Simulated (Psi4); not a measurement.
# C2H7Al (SMILES [CH3][AlH][CH3]), step by step, part 2 of 2

Psi4 1.11. The steps go on from the part before.

### Step 3. The harmonic vibrations at TPSSh-D3(BJ)/def2-SVP (density fitting) (run 2)

File c2h7al.inp:

```
memory 1.6 GB

molecule molecule1 {
  0 1
  C     -1.229002     0.930473    -0.789054
  Al     0.499273     0.021548    -0.539380
  C      0.910154    -0.955498     1.119326
  H     -2.074429     0.236836    -0.625003
  H     -1.354544     1.381259    -1.787306
  H     -1.355871     1.738780    -0.044007
  H      1.611296     0.083007    -1.678816
  H      0.072169    -0.985859     1.835827
  H      1.206441    -1.999303     0.906402
  H      1.773776    -0.500049     1.639577
  units angstrom
}

set {
  reference rks
  t 700.0
  rotational_symmetry_number 1
}

energy_value, wavefunction = frequencies("tpssh-d3bj/def2-SVP", return_wfn=True)
```

On the command line:

```console
$ psi4 c2h7al.inp c2h7al.out -n 1
```

c2h7al.out:

```text
Psi4 1.11 release

         ----------------------------------------------------------
                                   FINDIF
         ----------------------------------------------------------

  Using finite-differences of gradients to determine vibrational frequencies and
  normal modes. Resulting frequencies are only valid at stationary points.
    Generating geometries for use with 3-point formula.
    Displacement size will be 5.00e-03.
    Number of atoms is 10.
    Number of irreps is 1.
    Number of SALCs is 27.
    Translations projected? 1. Rotations projected? 0.
    Index of SALCs per irrep:
      1 :  0  1  2  3  4  5  6  7  8  9  10  11  12  13  14  15  16  17  18  19  20  21  22  23  24  25  26
    Number of SALCs per irrep:
      Irrep 1: 27
    Number of geometries (including reference) is 55.
    Number of displacements per irrep:
      Irrep 1: 54
 55 displacements needed ...

  //>>>>>>>>>>>>>>>>>>>>>>>>>>>>>>>>>>>//
  //    FiniteDifference Computations  //
  //<<<<<<<<<<<<<<<<<<<<<<<<<<<<<<<<<<<//

    -----------------------------------------------------------------------
                               Psi4 1.11 release

    h
    h
    h

    -----------------------------------------------------------------------

    Memory:     1.5 GiB
    Threads:    1
                ecpint, einsums, f̶o̶r̶t̶e̶, gauxc, gcp, g̶d̶m̶a̶, geometric, g̶p̶u̶_̶d̶f̶c̶c̶,
                i̶n̶t̶e̶g̶r̶a̶t̶o̶r̶x̶x̶, i̶p̶i̶, libefp, m̶d̶i̶, m̶p̶2̶d̶, m̶r̶c̶c̶, ooo,
                o̶p̶e̶n̶f̶e̶r̶m̶i̶o̶n̶p̶s̶i̶4̶, pcmsolver, p̶s̶i̶4̶f̶o̶c̶k̶c̶i̶, p̶s̶i̶x̶a̶s̶,
                p̶y̶e̶i̶n̶s̶u̶m̶s̶, r̶e̶s̶p̶, s̶i̶m̶i̶n̶t̶, s̶n̶s̶m̶p̶2̶,
                v̶2̶r̶d̶m̶_̶c̶a̶s̶s̶c̶f̶

gradient() will perform analytic gradient computation.

   => Loading Basis Set <=

    Name: DEF2-SVP
    Role: ORBITAL
    Keyword: BASIS

   => TPSSH-D3(BJ): Empirical Dispersion <=

        s6 =       1.000000
        s8 =       2.238200
        a1 =       0.452900
        a2 =       4.655000

         ---------------------------------------------------------
                                   SCF
                              RKS Reference
                        1 Threads,   1525 MiB Core
         ---------------------------------------------------------

  ==> Geometry <==

    Molecular point group: c1
    Full point group: C1

    Geometry (in Bohr), charge = 0, multiplicity = 1:

       Center              X                  Y                   Z               Mass
    ------------   -----------------  -----------------  -----------------  -----------------
         C           -2.632552216694     1.750673782705    -1.154367507021    12.000000000000
         AL           0.633414202781     0.033054464123    -0.682552026374    26.981538530000
         C            1.409866762936    -1.813294887851     2.451948036280    12.000000000000
[... 6 lines of this table left out ...]
         H            3.041875818856    -0.952621013737     3.435079942776     1.007825032230

  Running in c1 symmetry.

  Rotational constants: A =      0.68472  B =      0.16758  C =      0.14172 [cm^-1]
  Rotational constants: A =  20527.44330  B =   5023.99166  C =   4248.76582 [MHz]
  Nuclear repulsion =   95.708907259261721

  Charge       = 0
  Multiplicity = 1
  Electrons    = 32
  Nalpha       = 16
  Nbeta        = 16

  ==> Algorithm <==

  SCF Algorithm Type is DF.
  DIIS enabled.
  MOM disabled.
  Fractional occupation disabled.
  Guess Type is SAD.
  Energy threshold   = 1.00e-08
  Density threshold  = 1.00e-08
  Integral threshold = 1.00e-12

  ==> Primary Basis <==

  Basis Set: DEF2-SVP
    Blend: DEF2-SVP
    Number of shells: 41
    Number of basis functions: 81
    Number of Cartesian functions: 84
    Spherical Harmonics?: true
    Max angular momentum: 2

  ==> DFT Potential <==

   => LibXC <=

    Version 7.1.2

   => Composite Functional: TPSSH-D3BJ2B <=

    TPSSh-d3bj2b Hyb-GGA Exchange-Correlation Functional

    Deriv               =              1
    GGA                 =           TRUE
    Meta                =           TRUE

    Exchange Hybrid     =           TRUE
    MP2 Hybrid          =          FALSE

   => Exchange Functionals <=

    0.9000   Tao, Perdew, Staroverov & Scuseria

   => Exact (HF) Exchange <=

    0.1000               HF

   => Correlation Functionals <=

    1.0000   Tao, Perdew, Staroverov & Scuseria

   => LibXC Density Thresholds  <==

    XC_HYB_MGGA_XC_TPSSH:  1.00E-15

   => Molecular Quadrature <=

    Radial Scheme          =       TREUTLER
    Pruning Scheme         =           NONE
    Nuclear Scheme         =       TREUTLER

    Blocking Scheme        =         OCTREE
    BS radius alpha        =              1
    Pruning alpha          =              1
    Radial Points          =             75
    Spherical Points       =            302
    Total Points           =         217081
    Total Blocks           =           1652
    Max Points             =            256
    Max Functions          =             81
    Weights Tolerance      =       1.00E-15

   => Loading Basis Set <=

    Name: (DEF2-SVP AUX)
    Role: JKFIT
    Keyword: DF_BASIS_SCF

  ==> Integral Setup <==

  DFHelper Memory: AOs need 0.022 GiB; user supplied 0.150 GiB.
  SCF_SUBTYPE=INCORE selected. In-core MEM_DF algorithm will be used.
  Using in-core AOs.

  ==> MemDFJK: Density-Fitted J/K Matrices <==

    J tasked:                   Yes
    K tasked:                   Yes
    wK tasked:                   No
    Memory [MiB]:               154
    Algorithm:                 Core
    Schwarz Cutoff:           1E-12
    Mask sparsity (%):       1.1584
    Fitting Condition:        1E-10

[... 42 lines left out ...]
   @DF-RKS iter  10:  -322.75182343327344   -1.96110e-11   1.12401e-08 DIIS
[... 61 lines left out ...]
 Dipole Z            :         -1.5450693            1.7355523            0.1904830
[... 192 lines left out ...]
   @DF-RKS iter  10:  -322.75182291481156   -1.85310e-11   1.12525e-08 DIIS
[... 41 lines left out ...]
 Dipole Z            :         -1.5450390            1.7355523            0.1905133
[... 150 lines left out ...]
   @DF-RKS iter  10:  -322.75182297697330   -1.86446e-11   1.12277e-08 DIIS
[... 41 lines left out ...]
 Dipole Z            :         -1.5450996            1.7355523            0.1904527
[... 150 lines left out ...]
   @DF-RKS iter  10:  -322.75182308339322   -1.94973e-11   1.12254e-08 DIIS
[... 41 lines left out ...]
 Dipole Z            :         -1.5451414            1.7355523            0.1904109
[... 150 lines left out ...]
   @DF-RKS iter  10:  -322.75182262953030   -1.89857e-11   1.12548e-08 DIIS
[... 41 lines left out ...]
 Dipole Z            :         -1.5449975            1.7355523            0.1905548
[... 150 lines left out ...]
   @DF-RKS iter  10:  -322.75182281390062   -1.82467e-11   1.12526e-08 DIIS
[... 41 lines left out ...]
 Dipole Z            :         -1.5454714            1.7365515            0.1910801
[... 156 lines left out ...]
   @DF-RKS iter  10:  -322.75182276393275   -1.90425e-11   1.12272e-08 DIIS
[... 41 lines left out ...]
 Dipole Z            :         -1.5446666            1.7345531            0.1898865
[... 150 lines left out ...]
   @DF-RKS iter  10:  -322.75182315448598   -1.98952e-11   1.12414e-08 DIIS
[... 41 lines left out ...]
 Dipole Z            :         -1.5450752            1.7355523            0.1904771
[... 150 lines left out ...]
   @DF-RKS iter  10:  -322.75182319661207   -1.89857e-11   1.12389e-08 DIIS
[... 41 lines left out ...]
 Dipole Z            :         -1.5450629            1.7355523            0.1904894
[... 150 lines left out ...]
   @DF-RKS iter  10:  -322.75182291325808   -1.90994e-11   1.12323e-08 DIIS
[... 41 lines left out ...]
 Dipole Z            :         -1.5448472            1.7355523            0.1907051
[... 150 lines left out ...]
   @DF-RKS iter  10:  -322.75182345215512   -1.92131e-11   1.12480e-08 DIIS
[... 41 lines left out ...]
 Dipole Z            :         -1.5452915            1.7355523            0.1902608
[... 150 lines left out ...]
   @DF-RKS iter  10:  -322.75182268418826   -1.82467e-11   1.12547e-08 DIIS
[... 41 lines left out ...]
 Dipole Z            :         -1.5500487            1.7389014            0.1888527
[... 150 lines left out ...]
   @DF-RKS iter  10:  -322.75182340057745   -1.99520e-11   1.12247e-08 DIIS
[... 41 lines left out ...]
 Dipole Z            :         -1.5400895            1.7322032            0.1921137
[... 150 lines left out ...]
   @DF-RKS iter  10:  -322.75182181707822   -1.93836e-11   1.12246e-08 DIIS
[... 41 lines left out ...]
 Dipole Z            :         -1.5449476            1.7355523            0.1906047
[... 150 lines left out ...]
   @DF-RKS iter  10:  -322.75182169661264   -1.79625e-11   1.12550e-08 DIIS
[... 23 lines left out ...]
   @DF-RKS iter  11:  -322.75182246133642   -1.02318e-12   1.40235e-09 DIIS
[... 83 lines left out ...]
    Weights Tolerance      =       1.00E-15
[... 108 lines left out ...]
   @DF-RKS iter  11:  -322.75182168650571   -4.54747e-13   1.40276e-09 DIIS
[... 83 lines left out ...]
    Weights Tolerance      =       1.00E-15
[... 108 lines left out ...]
   @DF-RKS iter  11:  -322.75182204028113   -4.54747e-13   1.40395e-09 DIIS
[... 83 lines left out ...]
    Weights Tolerance      =       1.00E-15
[... 92 lines left out ...]
  Energy and wave function converged.
[... 161 lines left out ...]
                           Total Energy        Delta E     RMS |[F,P]|
[... 20 lines left out ...]
    Final Occupation by Irrep:
[... 171 lines left out ...]
                           Total Energy        Delta E     RMS |[F,P]|
[... 20 lines left out ...]
    Final Occupation by Irrep:
[... 171 lines left out ...]
                           Total Energy        Delta E     RMS |[F,P]|
[... 20 lines left out ...]
    Final Occupation by Irrep:
[... 156 lines left out ...]
   @DF-RKS iter SAD:  -321.96023386649694   -3.21960e+02   0.00000e+00
[... 24 lines left out ...]
  @DF-RKS Final Energy:  -322.75182240611343
[... 167 lines left out ...]
   @DF-RKS iter SAD:  -321.96079360023015   -3.21961e+02   0.00000e+00
[... 44 lines left out ...]
  @DF-RKS Final Energy:  -322.75182258211777
[... 115 lines left out ...]
  projected mass-weighted Hessian: Symmetric? True   Hermitian? True   Lin Dep Dim?  6 (6)
[... 110 lines left out ...]
  Vibration                       25                  26                  27
  Freq [cm^-1]                3005.3738           3006.3129           3077.7213
  Irrep                           A                   A                   A
  Reduced mass [u]              1.0375              1.0372              1.0964
  Force const [mDyne/A]         5.5215              5.5229              6.1192
  Turning point v=0 [a0]        0.1965              0.1965              0.1889
  RMS dev v=0 [a0 u^1/2]        0.1415              0.1415              0.1399
  IR activ [km/mol]             8.8485              3.8464             11.3349
  Char temp [K]               4324.0637           4325.4149           4428.1557
  ----------------------------------------------------------------------------------
      1   C                0.04 -0.02 -0.01   -0.02  0.01  0.00   -0.04 -0.07 -0.04
      2   AL              -0.00  0.00 -0.00    0.00  0.00 -0.00   -0.00 -0.00 -0.00
      3   C                0.01 -0.01  0.02    0.02 -0.02  0.03    0.00  0.00  0.00
[... 6 lines of this table left out ...]
     10   H               -0.24 -0.14 -0.14   -0.44 -0.24 -0.25   -0.01 -0.00 -0.01

  Vibration                       28                  29                  30
  Freq [cm^-1]                3079.5508           3107.8001           3112.0707
  Irrep                           A                   A                   A
  Reduced mass [u]              1.0966              1.1000              1.0996
  Force const [mDyne/A]         6.1273              6.2596              6.2745
  Turning point v=0 [a0]        0.1888              0.1877              0.1876
  RMS dev v=0 [a0 u^1/2]        0.1398              0.1392              0.1391
  IR activ [km/mol]            11.4910             13.8073             13.4337
  Char temp [K]               4430.7879           4471.4324           4477.5769
  ----------------------------------------------------------------------------------
      1   C               -0.00 -0.00 -0.00    0.00  0.00 -0.00    0.02  0.03 -0.08
      2   AL              -0.00 -0.00 -0.00   -0.00  0.00  0.00    0.00  0.00 -0.00
      3   C               -0.03 -0.08 -0.03   -0.08  0.02  0.04    0.00 -0.00 -0.00
[... 6 lines of this table left out ...]
     10   H                0.55  0.28  0.33    0.22  0.13  0.15   -0.00 -0.00 -0.00

  ==> Thermochemistry Components <==

  Entropy, S
    Electronic S                             0.000 [cal/(mol K)]        0.000 [J/(mol K)]       0.00000000 [mEh/K] (multiplicity = 1)
    Translational S                         42.336 [cal/(mol K)]      177.135 [J/(mol K)]       0.06746710 [mEh/K] (mol. weight = 58.0363 [u], P = 101325.00 [Pa])
    Rotational S                            26.654 [cal/(mol K)]      111.520 [J/(mol K)]       0.04247562 [mEh/K] (symmetry no. = 1)
    Vibrational S                           28.329 [cal/(mol K)]      118.528 [J/(mol K)]       0.04514485 [mEh/K]
  Total S                                   97.319 [cal/(mol K)]      407.182 [J/(mol K)]       0.15508757 [mEh/K]
  Correction S                               0.000 [cal/(mol K)]        0.000 [J/(mol K)]       0.00000000 [mEh/K]

  Constant volume heat capacity, Cv
    Electronic Cv                            0.000 [cal/(mol K)]        0.000 [J/(mol K)]       0.00000000 [mEh/K]
    Translational Cv                         2.981 [cal/(mol K)]       12.472 [J/(mol K)]       0.00475022 [mEh/K]
    Rotational Cv                            2.981 [cal/(mol K)]       12.472 [J/(mol K)]       0.00475022 [mEh/K]
    Vibrational Cv                          25.745 [cal/(mol K)]      107.715 [J/(mol K)]       0.04102660 [mEh/K]
  Total Cv                                  31.706 [cal/(mol K)]      132.659 [J/(mol K)]       0.05052703 [mEh/K]
  Correction Cv                              0.000 [cal/(mol K)]        0.000 [J/(mol K)]       0.00000000 [mEh/K]

  Constant pressure heat capacity, Cp
    Electronic Cp                            0.000 [cal/(mol K)]        0.000 [J/(mol K)]       0.00000000 [mEh/K]
    Translational Cp                         4.968 [cal/(mol K)]       20.786 [J/(mol K)]       0.00791703 [mEh/K]
    Rotational Cp                            2.981 [cal/(mol K)]       12.472 [J/(mol K)]       0.00475022 [mEh/K]
    Vibrational Cp                          25.745 [cal/(mol K)]      107.715 [J/(mol K)]       0.04102660 [mEh/K]
  Total Cp                                  33.693 [cal/(mol K)]      140.973 [J/(mol K)]       0.05369384 [mEh/K]
  Correction Cp                              0.000 [cal/(mol K)]        0.000 [J/(mol K)]       0.00000000 [mEh/K]

  ==> Thermochemistry Energy Analysis <==

  Raw electronic energy, E_e
  Total E_e, Electronic energy at well bottom                                          -322.75182343 [Eh]

  Zero-point vibrational energy, ZPVE = Sum_i omega_i / 2,  E_0 = E_e + ZPVE
    Vibrational ZPVE                        48.086 [kcal/mol]      201.193 [kJ/mol]       0.07663054 [Eh]       16818.460 [cm^-1]
  Correction ZPVE to E_e                    48.086 [kcal/mol]      201.193 [kJ/mol]       0.07663054 [Eh]       16818.460 [cm^-1]
  Total E_0, Enthalpy at 0 [K]                                                         -322.67519289 [Eh]
  *** Absolute enthalpy, not an enthalpy of formation ***

  Thermal (internal) energy, E (includes ZPVE and finite-temperature corrections)
    Electronic contrib to E beyond E_e       0.000 [kcal/mol]        0.000 [kJ/mol]       0.00000000 [Eh]
    Translational contrib to E               2.087 [kcal/mol]        8.730 [kJ/mol]       0.00332515 [Eh]
    Rotational contrib to E                  2.087 [kcal/mol]        8.730 [kJ/mol]       0.00332515 [Eh]
    Vibrational contrib to E                57.932 [kcal/mol]      242.386 [kJ/mol]       0.09232013 [Eh]
  Correction E                              62.105 [kcal/mol]      259.847 [kJ/mol]       0.09897043 [Eh]
  Total E, Thermal (internal) energy at  700.00 [K]                                    -322.65285300 [Eh]

  Enthalpy, H_trans = E_trans + k_B * T = E_trans + P * V
    Electronic contrib to H beyond E_e       0.000 [kcal/mol]        0.000 [kJ/mol]       0.00000000 [Eh]
    Translational contrib to H               3.478 [kcal/mol]       14.550 [kJ/mol]       0.00554192 [Eh]
    Rotational contrib to H                  2.087 [kcal/mol]        8.730 [kJ/mol]       0.00332515 [Eh]
    Vibrational contrib to H                57.932 [kcal/mol]      242.386 [kJ/mol]       0.09232013 [Eh]
  Correction H                              63.496 [kcal/mol]      265.667 [kJ/mol]       0.10118720 [Eh]
  Total H, Enthalpy at  700.00 [K]                                                     -322.65063623 [Eh]
  *** Absolute enthalpy, not an enthalpy of formation ***

  Gibbs free energy, G = H - T * S
    Electronic contrib to G beyond E_e       0.000 [kcal/mol]        0.000 [kJ/mol]       0.00000000 [Eh]
    Translational contrib to G             -26.158 [kcal/mol]     -109.444 [kJ/mol]      -0.04168505 [Eh]
    Rotational contrib to G                -16.571 [kcal/mol]      -69.334 [kJ/mol]      -0.02640778 [Eh]
    Vibrational contrib to G                38.102 [kcal/mol]      159.417 [kJ/mol]       0.06071874 [Eh]
  Correction G                              -4.627 [kcal/mol]      -19.361 [kJ/mol]      -0.00737410 [Eh]
  Total G, Gibbs energy at  700.00 [K]                                                 -322.75919753 [Eh]
  *** Absolute Gibbs energy, not a free energy of formation ***

    Psi4 run time: 0:14:59.28

[set-up sections that repeat, and orbital energies of the middle runs, are left out above]
```

Standard output:

```text
Warning: thermodynamics relations excluded imaginary frequencies: ['43.7599i']
Warning: used thermodynamics relations inappropriate for low-frequency modes: ['35.3251' '168.7937' '352.0896' '514.6336' '543.5756' '570.1476']
```

Wall time 15 min (1 thread of Intel Xeon Platinum 8375C at 2.90GHz (Ice Lake), shared host); peak memory 1.3 GiB.

### Step 4. Summary of results

This closing draws on all 2 parts.

```
                                                 quantity                 value
    run 1, TPSSh-D3(BJ)/def2-SVP: total energy at the end         -322.75182 Eh
              run 1, TPSSh-D3(BJ)/def2-SVP: dipole moment                0.68 D
                run 1, TPSSh-D3(BJ)/def2-SVP: HOMO energy              -7.08 eV
                run 1, TPSSh-D3(BJ)/def2-SVP: LUMO energy              -1.13 eV
              run 1, TPSSh-D3(BJ)/def2-SVP: HOMO–LUMO gap               5.95 eV
          run 1, TPSSh-D3(BJ)/def2-SVP: dispersion energy         -16.15 kJ/mol
 run 2, TPSSh-D3(BJ)/def2-SVP: lowest harmonic wavenumber  44i cm⁻¹ (imaginary)
run 2, TPSSh-D3(BJ)/def2-SVP: highest harmonic wavenumber             3112 cm⁻¹
```

In words: The optimisation (run 1, TPSSh-D3(BJ)/def2-SVP) took 4 steps and changed the energy by -0.014 eV. 1 mode is imaginary (lowest 44i cm⁻¹): a first-order saddle point, unless the integration grid spoils the Hessian.
